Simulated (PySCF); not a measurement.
Gas-phase reaction: 4 CH₄ + 3 C₄H₈ (1-butene) → 4 C₄H₁₀ (n-butane)

Energies from PySCF, thermal terms from the rigid-rotor harmonic-oscillator model, ideal gas at 1 bar. 'Table' is the NASA 1993 thermochemical table (part measured, part estimated). S°(298 K) at PBE0/def2-TZVP differs from the NASA 1993 table for C₄H₈ (1-butene) (-15 J/mol/K), C₄H₁₀ (n-butane) (-9 J/mol/K); whether the harmonic model or the table's entry is off was not settled. † marks an energy on the PBE0/def2-TZVP geometry and frequencies; other levels use their own. CCSD(T) freezes the core. 6-31G* has spherical d functions here. All species are closed-shell singlets. B3LYP is the form with VWN-RPA correlation. CCSD(T) isn't extrapolated to the basis-set limit. The harmonic model lacks anharmonicity and excited electronic states, which grow with temperature; levels with a mode under 35 cm⁻¹ are left out. Internal rotation in C₄H₈ (1-butene), C₄H₁₀ (n-butane) is treated as a harmonic vibration of one conformer, which makes the entropy rough.

ΔH° and ΔS° at 298 K: table -203 kJ, -430 J/K; B3LYP/6-31G* -216 kJ, -425 J/K; CCSD(T)/def2-SVP† -242 kJ, -421 J/K; HF/6-31G* -213 kJ, -428 J/K.

Q: With the heat capacities included, give log10 K at 500, 600, 1200, 1600, 2500 K for each.

A: 
| T (K) | table | B3LYP/6-31G* | CCSD(T)/def2-SVP† | HF/6-31G* |
|---|---|---|---|---|
| 500 | -1.2 | 0.3 | 3.2 | -0.3 |
| 600 | -4.7 | -3.5 | -1.1 | -4.0 |
| 1200 | -13.0 | -12.7 | -11.3 | -13.1 |
| 1600 | -15.0 | -14.7 | -13.7 | -15.1 |
| 2500 | -17.0 | -16.6 | -15.9 | -17.0 |
Ten kJ in ΔG° is worth 1.04 decades in K at 500 K and 0.21 at 2500 K. Holding ΔH° and ΔS° at their 298 K values would give -18.2 (table), -17.7 (B3LYP/6-31G*), -16.9 (CCSD(T)/def2-SVP†) at 2500 K.
